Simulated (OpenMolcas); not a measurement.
# S2O (Disulfur monoxide), step by step

Aim: the energy (HF/STO-3G), then the energy (FCI/STO-3G), then the vertical excitations of S2O (Disulfur monoxide). 

The calculation is run with OpenMolcas 26.06.

1 further run of the same task is left out (for a known fault of the program).

## Step 1: The molecule

S2O: 3 atoms, total charge 0, spin state singlet. SMILES: `O=S=S`. The coordinates come from a PBE0-D4/def2-TZVP relaxation.

Bond lengths: O1–S2 1.453 Å, S2–S3 1.880 Å. Angles: O1–S2–S3 117.8°.

## Step 2: The energy at HF/STO-3G (run 1)

step1.input

```
* OS2 Hartree-Fock
&gateway
baslib = $CurrDir
coord
3
angstrom
O        0.451630       1.204020       0.493170
S        0.529120      -0.205510       0.148940
S       -0.980740      -0.998510      -0.642110
basis = STO-3G
group = NoSym
&seward
&scf
prorbitals = 1 1
```

The basis set STO-3G is read from a file made from the Basis Set Exchange's data (not shown).

Launch:

```sh
$ export MOLCAS_MEM=1860
$ pymolcas step1.input > step1.log
```

The program printed:

```text
--- Start Module: gateway ---
[...]
--- Stop Module: gateway /rc=_RC_ALL_IS_WELL_ ---
--- Start Module: seward ---
[...]
      Basis functions           23
--- Stop Module: seward /rc=_RC_ALL_IS_WELL_ ---
--- Start Module: scf ---
[...]
       Convergence after  14 Iterations
[...]
::    Total SCF energy                               -860.0029770026
[...]
      Total spin, S                                     0.0000000000
[...]
      Total electronic charge=   40.000000
      Total            charge=   -0.000000
[...]
      Dipole Moment (debye):
      Origin of the operator (angstrom)=   -0.0903   -0.2406   -0.0986
                   X=  1.1744E+00               Y= -6.9378E-01               Z=  2.6753E-01           Total=  1.3900E+00
      Quadrupole Moment (debye*angstrom):
[...]
--- Stop Module: scf /rc=_RC_ALL_IS_WELL_ ---
[...]
```

It took 1.7 s on 1 thread of Arm Neoverse V1, shared host; peak memory 0.37 GiB.

## Step 3: A single-point energy at FCI/STO-3G (run 2)

step2.inp

```
&gateway
baslib = $CurrDir
coord
3
angstrom
O        0.451630       1.204020       0.493170
S        0.529120      -0.205510       0.148940
S       -0.980740      -0.998510      -0.642110
basis = STO-3G
group = NoSym
&seward
&rasscf
fileorb = $CurrDir/step1.ScfOrb
spin = 1
nactel = 18 0 0
inactive = 11
ras2 = 12
ciroot = 3 3 1
orblisting = Nothing
cionly
```

The basis set STO-3G is read from a file made from the Basis Set Exchange's data (not shown).

Launch:

```sh
$ export MOLCAS_MEM=1860
$ pymolcas step2.inp > step2.log
```

The program printed:

```text
--- Start Module: gateway ---
[...]
--- Stop Module: gateway /rc=_RC_ALL_IS_WELL_ ---
--- Start Module: seward ---
[...]
      Basis functions           23
--- Stop Module: seward /rc=_RC_ALL_IS_WELL_ ---
--- Start Module: rasscf ---
[...]
      Number of active orbitals                 12
[...]
      Spin quantum number                      0.0
[...]
      Active orbitals                           12
[...]
      Number of CSFs                         15730
[...]
      Number of root(s) required                 3
[...]
      printout of CI-coefficients larger than  0.05 for root  1
      energy=    -860.186842
      conf/sym  111111111111     Coeff  Weight
             1  222222222000   0.88204 0.77799
             2  22222222ud00  -0.07946 0.00631
             5  222222220200  -0.30825 0.09502
            13  222222u220d0   0.09053 0.00820
            16  222222u2dud0  -0.09990 0.00998
            21  222222u2udd0  -0.10243 0.01049
[...]
      Natural orbitals and occupation numbers for root  1
      sym 1:   1.998645   1.998013   1.996566   1.986012   1.969941   1.964293   1.953501   1.991911   1.737343   0.295494
               0.062803   0.045478
      Natural orbitals and occupation numbers for root  2
      sym 1:   1.998249   1.994250   1.997933   1.980283   1.987318   1.960594   1.927729   1.048021   1.941882   1.068461
               0.056818   0.038462
      Natural orbitals and occupation numbers for root  3
      sym 1:   1.998423   1.997610   1.994613   1.969428   1.986898   1.974366   1.083068   1.899019   1.911167   1.099430
               0.048422   0.037557
[...]
::    RASSCF root number  1 Total energy:   -860.18684159
::    RASSCF root number  2 Total energy:   -860.12245543
::    RASSCF root number  3 Total energy:   -860.10166429
[...]
      Total electronic charge=   40.000000
      Total            charge=   -0.000000
[...]
      Dipole Moment (debye):
      Origin of the operator (angstrom)=   -0.0903   -0.2406   -0.0986
                   X=  3.4916E-01               Y= -2.4101E-01               Z=  7.0315E-02           Total=  4.3005E-01
      Quadrupole Moment (debye*angstrom):
[...]
--- Stop Module: rasscf /rc=_RC_ALL_IS_WELL_ ---
[...]
```

It took 12 s on 1 thread of Arm Neoverse V1, shared host; peak memory 0.37 GiB.

The roots found:

```csv
excited state,energy (eV)
1,1.752
2,2.318
```

## Step 4: The excited states at FCI/STO-3G (run 3)

step3.inp

```
* OS2 full CI

&GATEWAY
  BasLib
  $CurrDir
  Coord
  3
  angstrom
  O        0.451630       1.204020       0.493170
  S        0.529120      -0.205510       0.148940
  S       -0.980740      -0.998510      -0.642110
  Basis
  STO-3G
  Group
  NoSym

&SEWARD

&RASSCF
  FileOrb
  $CurrDir/step1.ScfOrb
  Spin
  1
  Nactel
  18 0 0
  Inactive
  11
  Ras2
  12
  CIRoot
  4 4 1
  OrbListing
  Nothing
  CIOnly

&RASSI
  NrOfJobIphs
  1 all
```

The basis set STO-3G is read from a file made from the Basis Set Exchange's data (not shown).

Launch:

```sh
$ export MOLCAS_MEM=1860
$ pymolcas step3.inp > step3.log
```

The program printed:

```text
--- Start Module: gateway ---
[...]
--- Stop Module: gateway /rc=_RC_ALL_IS_WELL_ ---
[...]
      Basis functions           23
[...]
--- Start Module: rasscf ---
[...]
      Number of active orbitals                 12
[...]
      Spin quantum number                      0.0
[...]
      Active orbitals                           12
[...]
      Number of CSFs                         15730
[...]
      Number of root(s) required                 4
[...]
      printout of CI-coefficients larger than  0.05 for root  1
      energy=    -860.186842
      conf/sym  111111111111     Coeff  Weight
             1  222222222000  -0.88203 0.77799
             2  22222222ud00   0.07946 0.00631
             5  222222220200   0.30826 0.09502
            13  222222u220d0  -0.09053 0.00820
            16  222222u2dud0   0.09990 0.00998
            21  222222u2udd0   0.10244 0.01049
[...]
      Natural orbitals and occupation numbers for root  1
      sym 1:   1.998645   1.998013   1.996566   1.986012   1.969941   1.964293   1.953502   1.991911   1.737342   0.295494
               0.062803   0.045478
      Natural orbitals and occupation numbers for root  2
      sym 1:   1.998249   1.994250   1.997933   1.980283   1.987318   1.960594   1.927730   1.048020   1.941883   1.068460
               0.056818   0.038462
      Natural orbitals and occupation numbers for root  3
      sym 1:   1.998423   1.997610   1.994613   1.969428   1.986898   1.974366   1.083067   1.899019   1.911167   1.099430
               0.048422   0.037557
      Natural orbitals and occupation numbers for root  4
      sym 1:   1.997720   1.997162   1.992187   1.967740   1.999081   1.974317   1.359196   0.656737   1.995935   1.992800
               0.038773   0.028351
[...]
::    RASSCF root number  1 Total energy:   -860.18684158
::    RASSCF root number  2 Total energy:   -860.12245543
[...]
      Total electronic charge=   40.000000
      Total            charge=   -0.000000
[...]
      Dipole Moment (debye):
      Origin of the operator (angstrom)=   -0.0903   -0.2406   -0.0986
                   X= -5.5384E-01               Y= -5.8887E-01               Z= -3.6924E-01           Total=  8.8873E-01
      Quadrupole Moment (debye*angstrom):
[...]
--- Stop Module: rasscf /rc=_RC_ALL_IS_WELL_ ---
[...]
--- Start Module: rassi ---
[...]
::    RASSI State    1     Total energy:    -860.18684158493511
::    RASSI State    2     Total energy:    -860.12245543164147
::    RASSI State    3     Total energy:    -860.10166429105300
::    RASSI State    4     Total energy:    -860.04062530031206
[...]
  SPIN-FREE ENERGIES:
  (Shifted by EMIN (a.u.) =       -860.1868415849)
 SF State       Relative EMIN(au)   Rel lowest level(eV)    D:o, cm**(-1)
     1             0.0000000000        0.0000000000              0.0000
     2             0.0643861533        1.7520364862          14131.1273
     3             0.0851772939        2.3177922432          18694.2552
     4             0.1462162846        3.9787477963          32090.7652
[...]
--- Stop Module: rassi /rc=_RC_ALL_IS_WELL_ ---
[...]
```

Wall time 76 s (1 thread of Arm Neoverse V1, shared host); peak memory 0.37 GiB.

The roots found:

```
excited state  energy (eV)  strength
            1        1.752    0.0002
            2        2.318    0.0000
            3        3.979    0.0001
```

## Step 5: What came out

```
                                                            quantity          value
                                      run 1, HF/STO-3G: total energy  -860.00298 Eh
                                     run 1, HF/STO-3G: dipole moment         1.39 D
                                       run 1, HF/STO-3G: HOMO energy       -6.04 eV
                                       run 1, HF/STO-3G: LUMO energy        3.47 eV
                                     run 1, HF/STO-3G: HOMO–LUMO gap        9.52 eV
                                     run 2, FCI/STO-3G: total energy  -860.18684 Eh
                       run 2, FCI/STO-3G: dipole moment (CI density)         0.83 D
run 2, FCI/STO-3G: lowest excitation energy within this active space        1.75 eV
```

**Reading.** Excitation energies in a minimal basis are rough. Mulliken charges (run 2, FCI/STO-3G) run from -0.31 on O1 to +0.42 on S2. Mulliken charges (run 3, FCI/STO-3G) run from -0.31 on O1 to +0.42 on S2.
